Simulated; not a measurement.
Reaction: C2H6 (ethane, SMILES CC) → C2H5 (SMILES [CH2]C, doublet) + H (doublet) (the C-H bond breaks)
Each species at its own B3LYP-D3(BJ)/def2-TZVP minimum.

Total energies in hartree. UHF or UKS for unpaired electrons; spin-orbit terms are left out. Correlated methods leave the cores frozen. No relativity. For partners of very few electrons the exact lower level stands in for a higher one.

```csv
species,HF/cc-pVTZ,CCSD(T)/cc-pVTZ,HF/cc-pVQZ,CCSD(T)/cc-pVQZ,CCSD(T)/cc-pVDZ,CCSDT(Q)/cc-pVDZ
1: C2H6 (SMILES CC),-79.25979,-79.67444,-79.26503,-79.69871,-79.58229,-79.58331
"2: C2H5 (SMILES C[CH2], doublet)",-78.62785,-79.00245,-78.63306,-79.02569,-78.91562,-78.91668
3: H (doublet),-0.49981,-0.49981,-0.49995,-0.49995,-0.49928,-0.49928
```

Q: Work out the bond dissociation energy (0 K, harmonic B3LYP-D3(BJ) zero-point energies) in kcal/mol: take Hartree-Fock from cc-pVQZ, extrapolate the CCSD(T) correlation energy as X^-3 (X = 3, 4), and add CCSDT(Q) - CCSD(T) in cc-pVDZ. The further terms named in the bracket sum to -0.01532 hartree. 1 hartree = 627.51 kcal/mol.

A: 
Species 1: correlation (64·(-0.43368) - 27·(-0.41465))/37 = -0.44757; step -0.00102; E1 = -79.26503 + (-0.44757) + (-0.00102) = -79.71362
Species 2: correlation (64·(-0.39263) - 27·(-0.37460))/37 = -0.40579; step -0.00106; E2 = -78.63306 + (-0.40579) + (-0.00106) = -79.03991
Species 3: correlation (64·(0.00000) - 27·(0.00000))/37 = 0.00000; step +0.00000; E3 = -0.49995 + (0.00000) + (+0.00000) = -0.49995
-1·E1 +1·E2 +1·E3 -0.01532 = 0.15844 hartree = 99.4 kcal/mol.
